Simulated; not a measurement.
C4H8O, SMILES `C/C=C(/C)O` at its PBE0-D4/def2-TZVP geometry, where that method's forces vanish. The species carries charge 0 and has multiplicity 1.

```xyz
13

C    -0.0533    1.6350    1.0274
C     0.5090    0.4325    0.3462
C    -0.1764   -0.4881   -0.3340
C     0.4306   -1.6720   -0.9971
O    -1.5256   -0.4710   -0.5148
H     0.1671    1.6271    2.0995
H     0.3702    2.5594    0.6219
H    -1.1405    1.7249    0.9349
H     1.5816    0.2898    0.4080
H     1.5099   -1.6874   -0.8528
H     0.2149   -1.6593   -2.0692
H     0.0043   -2.5943   -0.5926
H    -1.8917    0.3036   -0.0773
```

Q: What forces (eV/Å) does PBE-D4/def2-TZVPP give on these atoms? (An estimate is asked.)

A: the program gave:
```
C1   0.044 -0.054 -0.028
C2   0.226  0.327  0.239
C3   0.122 -0.259 -0.146
C4   0.000 -0.006 -0.004
O5  -0.424 -0.410 -0.320
H6   0.037  0.020  0.226
H7   0.077  0.205 -0.068
H8  -0.239  0.023 -0.018
H9   0.234 -0.021  0.020
H10  0.213 -0.011  0.023
H11 -0.033 -0.022 -0.224
H12 -0.074 -0.205  0.065
H13 -0.184  0.412  0.234
```

Wall-clock times of runs on this molecule (13 atoms): PBE-D4/def2-TZVPP single point, 2.3 s; PBE0-D4/def2-TZVPP single point, 2.5 s; PBE0-D4/def2-TZVP relaxation, 17 s; PBE0-D4/def2-TZVP vibrational analysis, 2.8 min. They ran on 4 threads of Intel Xeon Platinum 8375C. The hosts were shared, and the program was a development build.
